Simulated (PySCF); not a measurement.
Unrelated species, one level of theory. Theory: PySCF, TDDFT CAM-B3LYP/def2-SVPD, vertical, gas phase, core orbitals frozen in the response. Geometries: PBE0-D3(BJ)/def2-SVP; one conformer of each isolated species. Triplets are in the Tamm–Dancoff approximation. Atoms past krypton carry core potentials; spin–orbit coupling is left out. Ions are computed without counter-ions or solvent.

Question: Rank by computed lowest singlet excitation energy, lowest first.
A. `C[AsH]Cc1ccccc1` (C8H11As)
B. `[I][Be][CH3]` (CH3BeI)
C. `c1sncc1C(=O)[O-]` ([C4H2NO2S]-)
D. `C/C(Br)=C(/C)[Se]/C(C)=C(\C)Br` (C8H12Br2Se)
E. `CS[SiH2]F` (CH5FSSi)
F. `BCl` (BClH2)
G. `C=CC[P@H+](C)P` ([C4H11P2]+)
H. `[SiH3][SiH2]NC1=CC=CC=C1` (C6H11NSi2)

Answer: C (4.41 eV), D (4.55 eV), H (4.86 eV), F (5.04 eV), A (5.28 eV), E (5.84 eV), B (6.18 eV), G (6.50 eV).

| SMILES | S1 (eV) | HOMO (eV) | f (S1) | LUMO (eV) | α (au) | S1 mainly |
| --- | --- | --- | --- | --- | --- | --- |
| O=C([O-])c1cnsc1 | 4.41 | -3.75 | 0.000 | 3.67 | 84.0 | H-1→L (90%) |
| C/C(Br)=C(/C)[Se]/C(C)=C(\C)Br | 4.55 | -7.54 | 0.001 | 0.31 | 178.9 | H→L (82%) |
| [SiH3][SiH2]Nc1ccccc1 | 4.86 | -7.19 | 0.030 | 0.75 | 136.5 | H→L (69%) |
| BCl | 5.04 | -10.10 | 0.000 | -0.75 | 29.8 | H→L (98%) |
| C[AsH]Cc1ccccc1 | 5.28 | -7.90 | 0.005 | 0.62 | 125.0 | H→L+1 (28%) |
| CS[SiH2]F | 5.84 | -8.71 | 0.001 | 0.76 | 60.2 | H→L (75%) |
| [CH3][Be][I] | 6.18 | -9.14 | 0.000 | 0.48 | 62.9 | H-1/H→L/L+1 (≥78%) |
| C=CC[P@H+](C)P | 6.50 | -13.08 | 0.247 | -4.19 | 95.0 | H→L (95%) |

H and L stand for HOMO and LUMO. A slash joins orbitals within 0.01 eV of each other, whose weights are summed (≥ marks a lower bound).

- `O=C([O-])c1cnsc1`: Löwdin shares by element: HOMO oxygen 88%, carbon 6% or more; LUMO carbon 37% or more, sulfur 22%, nitrogen 20% (atoms not listed hold the other 21%).
- `C/C(Br)=C(/C)[Se]/C(C)=C(\C)Br`: Löwdin shares by element: HOMO selenium 43%, carbon 25% or more (atoms not listed hold the other 32%); LUMO selenium 30%, bromine 22%, carbon 11% or more (atoms not listed hold the other 37%).
- `[SiH3][SiH2]Nc1ccccc1`: Löwdin shares by element: HOMO carbon 39% or more, nitrogen 26% (atoms not listed hold the other 35%); LUMO carbon 48% or more (atoms not listed hold the other 52%).
- `BCl`: Löwdin shares by element: HOMO chlorine 61%, boron 20%, hydrogen 19%; LUMO boron 57%, chlorine 23%, hydrogen 20%.
- `C[AsH]Cc1ccccc1`: Löwdin shares by element: HOMO carbon 35% or more, arsenic 29% (atoms not listed hold the other 36%); LUMO carbon 60% or more (atoms not listed hold the other 40%).
- `CS[SiH2]F`: Löwdin shares by element: HOMO sulfur 72%, carbon 11%, silicon 9%; LUMO sulfur 35%, silicon 21%, carbon 12%, fluorine 7% (atoms not listed hold the other 25%).
- `[CH3][Be][I]`: Löwdin shares by element: HOMO (one of a set within 0.03 eV) iodine 92%, beryllium 7%; LUMO (one of a set within 0.03 eV) beryllium 54%, iodine 28%, carbon 11%.
- `C=CC[P@H+](C)P`: Löwdin shares by element: HOMO carbon 81% or more, phosphorus 4% or more; LUMO phosphorus 59%, hydrogen 7% or more, carbon 6% or more (atoms not listed hold the other 28%).

Timing: 8 timed runs behind this (TDDFT CAM-B3LYP/def2-SVPD; inputs of 4 to 23 atoms) needed 3.8 s to 12 min of wall time each (median 2.2 min), on one thread of Arm Neoverse V1 or Arm Neoverse V2 (where recorded). Some hosts were shared with other jobs, which can slow a run.
